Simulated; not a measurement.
Reaction: CH2O2 (SMILES O=CO) → CH2O2+ (parent SMILES O=CO, doublet) + e-
Each species at its own B3LYP-D3(BJ)/def2-TZVP minimum, one conformer.

Total energies in hartree. Open shells are spin-unrestricted; no spin-orbit coupling. Correlated methods leave the cores frozen. No relativity. The spin of CH2O2+ (parent SMILES O=CO, doublet) was assumed, and the state is the lowest solution found for it.

| species | HF/cc-pVTZ | CCSD(T)/cc-pVTZ | HF/cc-pVQZ | CCSD(T)/cc-pVQZ | CCSD(T)/cc-pVDZ | CCSDT(Q)/cc-pVDZ |
|---|---|---|---|---|---|---|
| 1: CH2O2 (SMILES C(O)=O) | -188.84121 | -189.50180 | -188.85603 | -189.56158 | -189.30834 | -189.31046 |
| 2: CH2O2+ (parent SMILES C(O)=O, doublet) | -188.48985 | -189.09255 | -188.50370 | -189.14673 | -188.91421 | -188.91651 |

### Question
Work out the adiabatic ionisation energy (0 K, harmonic B3LYP-D3(BJ) zero-point energies) in eV: take Hartree-Fock from cc-pVQZ, extrapolate the CCSD(T) correlation energy as X^-3 (X = 3, 4), and add CCSDT(Q) - CCSD(T) in cc-pVDZ. The further terms named in the bracket sum to -0.00169 hartree. 1 hartree = 27.211 eV.

### Answer

Species 1: correlation (64·(-0.70555) - 27·(-0.66059))/37 = -0.73836; step -0.00212; E1 = -188.85603 + (-0.73836) + (-0.00212) = -189.59651
Species 2: correlation (64·(-0.64303) - 27·(-0.60270))/37 = -0.67246; step -0.00230; E2 = -188.50370 + (-0.67246) + (-0.00230) = -189.17846
-1·E1 +1·E2 -0.00169 = 0.41636 hartree = 11.33 eV.
